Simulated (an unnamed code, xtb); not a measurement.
## CH4FNO3: 5 structures ranked

5 gas-phase structures of CH4FNO3, found in a search over its isomers (lower ones may exist). Each was relaxed with GFN2-xTB; where two conformers were screened, the lower at r2SCAN-D4/def2-SVP is listed:

A. `O[C@H](F)N(O)O`, a singlet
B. `NOC(O)(O)F`, a singlet
C. `ONO[C@H](O)F`, a singlet
D. `[O-][NH2+]C(O)(O)F`, a singlet
E. `ONC(O)(O)F`, a singlet

Task: Estimate their order in r2SCAN-D4/def2-SVP energy at these geometries, lowest first.

Result: Calculated order at r2SCAN-D4/def2-SVP: B (0.0), E (2.1), D (19.5), C (39.2), A (40.3) kcal/mol.

Energies above the lowest of each column, in kcal/mol; the last columns are at B3LYP-D3(BJ)/6-311G** geometries and were run for some of them only (a dash: not run or not comparable):

| structure | GFN2-xTB | HF/STO-3G | r2SCAN-D4/def2-SVP | B3LYP-D3(BJ)/6-311G** | CCSD(T)/def2-SVP + ΔMP2/def2-TZVPP |
| --- | --- | --- | --- | --- | --- |
| B | 0.0 | 0.0 | 0.0 | 0.0 | 0.0 |
| E | 0.6 | 6.5 | 2.1 | 0.8 | 0.2 |
| D | 34.2 | 63.5 | 19.5 | 19.3 | – |
| C | 31.7 | 17.3 | 39.2 | – | – |
| A | 30.8 | 27.5 | 40.3 | – | – |

Every level run on B puts it lowest or level with the lowest. Some further structures that were screened fall inside this span and aren't listed. Flexible structures stand in one conformer each, not always the lowest. Frequencies (B3LYP-D3(BJ)/6-311G**) were run for B, E alone. ΔMP2 is the change of the MP2 energy from the smaller to the larger basis.

Over these structures GFN2-xTB departs from r2SCAN-D4/def2-SVP by 6.5 kcal/mol on average once a common shift is removed. The r2SCAN-D4/def2-SVP energy: about 1.6 s on a shared host (unnamed code, xtb 6.7.1 (Pople sets with spherical d functions)).

Hardware used for the timed runs behind this: 2 threads of Arm Neoverse V2. The machines were shared, and the unnamed code was a development build.
